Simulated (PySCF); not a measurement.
Ranking problems on computed properties.

All species are isolated and taken at one optimised geometry, non-relativistic unless stated. Electronic properties by PySCF.

Dipoles, sizes and rotational constants follow the conformer. The torsions of the flexible species, by atom-mapped SMILES:
- `[CH:1]#[C:2][C@@H:3]1[CH2:4][C@H:5]1[SiH2:6][NH2:7]`: C4–C5–Si6–N7 45°, H–N7–Si6–C5 -136°, H–N7–Si6–C5 83°
- `[N:1]#[C:2][CH2:3][C@@H:4]1[CH2:5][CH2:6][SiH2:7]1`: C2–C3–C4–C5 175°
- `[CH3:1][SiH2:2][n:3]1[cH:4][cH:5][cH:6][cH:7]1`: C1–Si2–N3–C4 -123°
- `[O:1]=[C:2]([Cl:3])[c:4]1[cH:5][cH:6][cH:7][o:8]1`: O1–C2–C4–C5 -1°
- `[O:1]=[N+:2]([O-:3])[c:4]1[cH:5][cH:6][cH:7][s:8]1`: O1–N2–C4–C5 180°
- `[NH2:1][OH:2]`: H–N1–O2–H -124°

The conformers of `F[C@@]12C=C[C@@H](C1)[C@@H](Cl)C2` aren't listed.

(1) Rank by HOMO energy, highest first (wB97X-D/def2-SVPD at PBE0-D3(BJ)/def2-SVP geometries).
A. `C[SiH2]n1cccc1`
B. `F[C@@]12C=C[C@@H](C1)[C@@H](Cl)C2`
C. `C#C[C@@H]1C[C@H]1[SiH2]N`
D. `N#CC[C@@H]1CC[SiH2]1`

(2) Give the two extremes of that set in hartree.

(3) Rank by dipole moment, highest first (B97-2/pcSseg-2 at PBE0-D3(BJ)/def2-TZVP geometries).
A. `Fc1cc(F)cc(F)c1`
B. `c1coc(c1)C(Cl)=O`
C. `c1cc(c(F)c(F)c1)F`
D. `O=[N+]([O-])C1=CC=CS1`

(4) Rank by smallest rotational constant, lowest first (PBE0-D3(BJ)/def2-TZVP).
A. `Fc1cccc(F)c1F` (C6H3F3)
B. `[NH3+][O-]` (H3NO)
C. `O=[N+]([O-])c1cccs1` (C4H3NO2S)
D. `NO` (H3NO)

(5) Give the two extremes of that set in cm⁻¹.

Results:

(1) A (-7.96 eV), C (-8.92 eV), B (-9.41 eV), D (-10.10 eV).

(2) `N#CC[C@@H]1CC[SiH2]1`: -0.371 Eh; `C[SiH2]n1cccc1`: -0.293 Eh.

(3) D (4.95 D), B (4.33 D), C (2.80 D), A (0.00 D).

(4) A (1.009 GHz), C (1.100 GHz), D (25.977 GHz), B (27.765 GHz).

(5) `Fc1cccc(F)c1F`: 0.0336 cm⁻¹; `[NH3+][O-]`: 0.9261 cm⁻¹.

The pairwise dispersion term of wB97X-D wasn't added to the energies; at a given geometry it leaves orbitals and properties as they are.

Wall times: B97-2/pcSseg-2 NMR shielding (4 runs, 11 to 12 atoms), 45 to 64 s each; PBE0-D3(BJ)/def2-TZVP geometry optimisation (4 runs, 5 to 12 atoms), 15 s to 5.7 min each; TDDFT wB97X-D/def2-SVPD (4 runs, 16 to 17 atoms), 84 s to 8.3 min each. They ran on one thread of various AMD EPYC, Arm Neoverse and Intel Xeon processors (where recorded). Each time covers all that its run computed. Some hosts were shared, so the times are rough.
